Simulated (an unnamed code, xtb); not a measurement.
Stretching the S1–H2 bond in H2S (SMILES S) (multiplicity 1 held, fragments rigid). Energies count from the point at 1.343 Å.
Geometry at that point (charge 0, multiplicity 1):
```xyz
3

S     -0.00037     0.10311     0.00000
H     -0.96731    -0.82833     0.00000
H      0.97319    -0.82142     0.00000
```

Active spaces are followed from a long bond inwards. Curves can end on different states.

Correlated levels freeze the cores.

Programs: unnamed code; xtb for the GFN methods. Each number belongs to the level named beside it. The GFN methods have no spin term and hold the electronic entropy of 300 K.

Energies in kcal/mol.

| R (Å) | GFN2-xTB | CASSCF(4,3)/cc-pV(D+d)Z | FIC-NEVPT4(SD) on CASSCF(4,3)/cc-pV(D+d)Z | FIC-MRCISD+Q on CASSCF(4,3)/cc-pV(D+d)Z |
|---|---|---|---|---|
| 1.074 | 30.1 | 37.1 | 38.7 | 38.9 |
| 1.208 | 4.6 | 8.6 | 7.9 | 7.8 |
| 1.343 | 0.0 | 0.0 | 0.0 | 0.0 |
| 1.477 | 4.2 | 3.2 | 4.0 | 4.2 |
| 1.611 | 12.2 | 11.9 | 13.7 | 14.0 |
| 1.813 | 26.8 | 28.2 | 31.5 | 31.9 |
| 2.014 | 41.9 | 43.7 | 48.4 | 48.9 |
| 2.350 | 64.2 | 62.7 | 69.1 | 69.6 |
| 2.685 | 80.5 | 73.0 | 80.3 | 80.9 |
| 3.088 | 91.3 | 78.3 | 85.9 | 86.5 |
| 3.625 | 97.1 | 80.3 | 88.1 | 88.7 |
| 4.296 | 98.6 | 80.8 | 88.6 | 89.2 |

Doubts at one or more of the structures used: active orbitals that take no part (CASSCF(4,3)/cc-pV(D+d)Z, FIC-NEVPT4(SD) on CASSCF(4,3)/cc-pV(D+d)Z, FIC-MRCISD+Q on CASSCF(4,3)/cc-pV(D+d)Z).
